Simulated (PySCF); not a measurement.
Problem. Write Cartesian coordinates for `CN(C#N)C` as optimised with GFN2-xTB.

Solution. 
```
atom  x, y, z in Å
C1     1.2896    0.1838   -0.0974
N2    -0.1500    0.2718   -0.1751
C3    -0.8893   -0.9550    0.0110
C4    -0.7360    1.4178    0.0864
N5    -1.2565    2.4290    0.2492
H6     1.6464   -0.5101   -0.8619
H7     1.6206   -0.1758    0.8848
H8     1.7244    1.1653   -0.2776
H9    -0.7000   -1.3957    0.9974
H10   -1.9549   -0.7555   -0.0870
H11   -0.5890   -1.6729   -0.7557
```

Any rigid rotation of these coordinates is as good. Atoms count from 1 in this order. N2 (nitrogen bonded to 3 C) has angles 119.2°, 119.1° and 116.8°, sum 355.1°, 0.18 Å off the plane of its three neighbours. The C–N distances run from 1.149 Å (C4≡N5, drawn triple) to 1.444 Å (N2–C3, drawn single), a spread of 0.295 Å.

Bonds between heavy atoms (Å): C1–N2 1.444, N2–C3 1.444, N2–C4 1.313, C4≡N5 1.149.

Structure optimised with GFN2-xTB, isolated species.

Point group: Cs (every atom within 0.08 Å of its image). No frequency check.

All values are computed, not measured.

The B3LYP/pcJ-1 indirect spin-spin coupling run behind this (11 atoms in its input) took 12 s on one thread (processor not recorded).
